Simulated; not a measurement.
# Nudged elastic band run: BClFH₃

Input:

```yaml
crystal:
  periodic: [false, false, false]
  atoms:
    - { symbol: B, position_ang: [-0.024302, 0.562899, 0.13326] }
    - { symbol: Cl, position_ang: [-0.079929, 1.020658, 1.825903] }
    - { symbol: H, position_ang: [1.021534, 0.425868, -0.438002] }
    - { symbol: F, position_ang: [-1.154304, 0.376355, -0.510897] }
    - { symbol: H, position_ang: [0.033307, -2.672827, 0.549957] }
    - { symbol: H, position_ang: [0.208893, -2.383553, 1.231079] }
basis:
  gaussian: { orbitals: def2-SVP }
hamiltonian:
  xc: b3lyp
neb:
  order_check: false
  images: 5
  f_tol: 0.05
  max_iterations: 60
  final_atoms:
    - { symbol: B, position_ang: [0.05884161, -0.28766429, -0.53582798] }
    - { symbol: Cl, position_ang: [0.22372558, -0.18449387, 2.49917608] }
    - { symbol: H, position_ang: [0.92376922, 0.54794093, -0.62981911] }
    - { symbol: F, position_ang: [-1.199753, 0.10131548, -0.65206567] }
    - { symbol: H, position_ang: [0.2713933, -1.47203239, -0.42616198] }
    - { symbol: H, position_ang: [-0.27277772, -1.37566587, 2.53599866] }
  initial_path:
    images:
      - { positions_ang: [[-0.024302, 0.562899, 0.13326], [-0.079929, 1.020658, 1.825903], [1.021534, 0.425868, -0.438002], [-1.154304, 0.376355, -0.510897], [0.033307, -2.672827, 0.549957], [0.208893, -2.383553, 1.231079]] }
      - { positions_ang: [[-0.01722079, 0.38132503, 0.09487821], [-0.05163851, 0.65714666, 1.95938376], [1.0227813, 0.2989823, -0.485338], [-1.15238094, 0.26449758, -0.55305217], [0.0439721, -2.25248832, 0.51031222], [0.15968582, -2.02006325, 1.26511599]] }
      - { positions_ang: [[-0.01013957, 0.19975106, 0.05649642], [-0.02334801, 0.29363532, 2.09286452], [1.0240286, 0.1720966, -0.532674], [-1.15045788, 0.15264017, -0.59520735], [0.05463721, -1.83214965, 0.47066743], [0.11047865, -1.6565735, 1.29915298]] }
      - { positions_ang: [[-0.00305836, 0.01817709, 0.01811462], [0.00494248, -0.06987602, 2.22634528], [1.0252759, 0.0452109, -0.58001], [-1.14853481, 0.04078275, -0.63736252], [0.06530231, -1.41181097, 0.43102265], [0.06127147, -1.29308375, 1.33318997]] }
      - { positions_ang: [[0.01757496, -0.08377003, -0.16653291], [0.07787018, -0.10808197, 2.31728888], [0.99144034, 0.21278758, -0.59661304], [-1.16560754, 0.06096033, -0.64226357], [0.13399931, -1.43188478, 0.14529444], [-0.05007826, -1.32061112, 1.7341262]] }
      - { positions_ang: [[0.03820829, -0.18571716, -0.35118045], [0.15079788, -0.14628792, 2.40823248], [0.95760478, 0.38036426, -0.61321607], [-1.18268027, 0.0811379, -0.64716462], [0.2026963, -1.45195858, -0.14043377], [-0.16142799, -1.34813849, 2.13506243]] }
      - { positions_ang: [[0.05884161, -0.28766429, -0.53582798], [0.22372558, -0.18449387, 2.49917608], [0.92376922, 0.54794093, -0.62981911], [-1.199753, 0.10131548, -0.65206567], [0.2713933, -1.47203239, -0.42616198], [-0.27277772, -1.37566587, 2.53599866]] }
```

Run as:

```bash
$ dft run input.yaml --threads 1 --pin off --max-ram 2048MiB --backend cpu --events-out ev --progress --plain --runs-dir out
```

Output, in part (warnings, iteration lines, the closing report on the highest movable image, with atoms numbered from 0):

```
NEB end point (image 0): max|allowed force component| = 1.151e-2 eV/Å (the criterion of neb.relax_end_points is 1.000e-2)
NEB end point (image 6): max|allowed force component| = 5.812e-3 eV/Å (the criterion of neb.relax_end_points is 1.000e-2)
NEB iter   1: max|band force component| = 5.947e0 eV/Å  barrier→ = 2.6829 eV  barrier← = 1.9019 eV  Δτ_max = 0.2000 Å  (167 SCF iters)
NEB iter   2: max|band force component| = 2.480e0 eV/Å  barrier→ = 1.6381 eV  barrier← = 0.8571 eV  Δτ_max = 0.2000 Å  (157 SCF iters)
NEB iter   3: max|band force component| = 2.417e0 eV/Å  barrier→ = 1.6823 eV  barrier← = 0.9013 eV  Δτ_max = 0.1590 Å  (152 SCF iters)
NEB iter   4: max|band force component| = 1.081e0 eV/Å  barrier→ = 1.4462 eV  barrier← = 0.6653 eV  Δτ_max = 0.1894 Å  (140 SCF iters)
NEB iter   5: max|band force component| = 3.735e0 eV/Å  barrier→ = 1.3814 eV  barrier← = 0.6005 eV  Δτ_max = 0.0953 Å  (144 SCF iters)
NEB iter   6: max|band force component| = 1.924e0 eV/Å  barrier→ = 1.3204 eV  barrier← = 0.5395 eV  Δτ_max = 0.0972 Å  (145 SCF iters)
NEB iter   7: max|band force component| = 2.162e0 eV/Å  barrier→ = 1.3256 eV  barrier← = 0.5446 eV  Δτ_max = 0.0470 Å  (145 SCF iters)
NEB iter   8: max|band force component| = 8.264e-1 eV/Å  barrier→ = 1.3379 eV  barrier← = 0.5569 eV  CI = image 3  Δτ_max = 0.0993 Å  (136 SCF iters)
NEB iter   9: max|band force component| = 5.180e-1 eV/Å  barrier→ = 1.4876 eV  barrier← = 0.7066 eV  CI = image 3  Δτ_max = 0.0950 Å  (143 SCF iters)
NEB iter  10: max|band force component| = 3.377e0 eV/Å  barrier→ = 1.5090 eV  barrier← = 0.7280 eV  CI = image 3  Δτ_max = 0.0464 Å  (145 SCF iters)
NEB iter  11: max|band force component| = 1.553e0 eV/Å  barrier→ = 1.4993 eV  barrier← = 0.7183 eV  CI = image 3  Δτ_max = 0.0841 Å  (140 SCF iters)
NEB iter  12: max|band force component| = 6.088e-1 eV/Å  barrier→ = 1.4959 eV  barrier← = 0.7149 eV  CI = image 3  Δτ_max = 0.0924 Å  (136 SCF iters)
NEB iter  13: max|band force component| = 1.678e0 eV/Å  barrier→ = 1.4958 eV  barrier← = 0.7148 eV  CI = image 3  Δτ_max = 0.0468 Å  (122 SCF iters)
NEB iter  14: max|band force component| = 5.398e-1 eV/Å  barrier→ = 1.4957 eV  barrier← = 0.7148 eV  CI = image 3  Δτ_max = 0.0357 Å  (124 SCF iters)
NEB iter  15: max|band force component| = 2.524e-1 eV/Å  barrier→ = 1.4957 eV  barrier← = 0.7148 eV  CI = image 3  Δτ_max = 0.0198 Å  (120 SCF iters)
NEB iter  16: max|band force component| = 1.148e-1 eV/Å  barrier→ = 1.4957 eV  barrier← = 0.7148 eV  CI = image 3  Δτ_max = 0.0915 Å  (114 SCF iters)
NEB iter  17: max|band force component| = 1.818e0 eV/Å  barrier→ = 1.4957 eV  barrier← = 0.7148 eV  CI = image 3  Δτ_max = 0.0463 Å  (104 SCF iters)
NEB iter  18: max|band force component| = 3.940e-1 eV/Å  barrier→ = 1.4957 eV  barrier← = 0.7148 eV  CI = image 3  Δτ_max = 0.0815 Å  (109 SCF iters)
NEB iter  19: max|band force component| = 3.559e-1 eV/Å  barrier→ = 1.4957 eV  barrier← = 0.7148 eV  CI = image 3  Δτ_max = 0.0939 Å  (106 SCF iters)
NEB iter  20: max|band force component| = 1.903e0 eV/Å  barrier→ = 1.4957 eV  barrier← = 0.7148 eV  CI = image 3  Δτ_max = 0.0470 Å  (102 SCF iters)
NEB iter  21: max|band force component| = 3.017e-1 eV/Å  barrier→ = 1.4957 eV  barrier← = 0.7148 eV  CI = image 3  Δτ_max = 0.0920 Å  (101 SCF iters)
NEB iter  22: max|band force component| = 2.473e-1 eV/Å  barrier→ = 1.4957 eV  barrier← = 0.7148 eV  CI = image 3  Δτ_max = 0.0368 Å  (99 SCF iters)
NEB iter  23: max|band force component| = 3.510e-2 eV/Å  barrier→ = 1.4957 eV  barrier← = 0.7148 eV  CI = image 3  Δτ_max = 0.0000 Å  (221 SCF iters)
Total energy: -15958.95691528 eV, -586.4808492670 hartree
Atom 0 at     0.010010    -0.278646     0.026657 Å, force    -0.000059     0.000005     0.000034 eV/Å
Atom 1 at     0.018658     0.111059     2.140854 Å, force    -0.000003    -0.000034    -0.000053 eV/Å
Atom 2 at     1.054017     0.135292    -0.388800 Å, force    -0.000003     0.000007    -0.000011 eV/Å
Atom 3 at    -1.167926     0.075415    -0.473347 Å, force     0.000047     0.000007    -0.000003 eV/Å
Atom 4 at     0.074415    -1.571792     0.255481 Å, force     0.000004    -0.000004    -0.000002 eV/Å
Atom 5 at     0.016026    -1.141928     1.230455 Å, force     0.000014     0.000019     0.000036 eV/Å
Dipole moment:     0.144191    -0.301113    -0.010594 e Å
```

The forces met the threshold. A vibrational analysis at the climbing image gives one clearly imaginary mode, 891i cm⁻¹: a first-order saddle point. The orbitals stay closed-shell, which can raise the energy where a bond breaks towards radicals; this wasn't checked here.

Final band (atoms are numbered from 1 in the order of the input):

| image | path coordinate (Å) | energy (eV) | B1–Cl2 (Å) | H5–H6 (Å) | B1–H5 (Å) |
| --- | --- | --- | --- | --- | --- |
| 0 | 0.00 | 0.00 | 1.75 | 0.76 | 3.26 |
| 1 | 0.76 | 0.05 | 1.76 | 0.76 | 2.59 |
| 2 | 1.53 | 0.46 | 1.81 | 0.77 | 1.90 |
| 3 | 2.29 | 1.50 | 2.15 | 1.07 | 1.31 |
| 4 | 2.95 | 0.94 | 2.70 | 1.67 | 1.22 |
| 5 | 3.61 | 0.80 | 3.01 | 2.34 | 1.21 |
| 6 | 4.27 | 0.78 | 3.04 | 3.01 | 1.21 |

Run time: 2.9 min on 1 thread of Arm Neoverse V1, with other jobs on the host, peak memory 0.11 GiB.
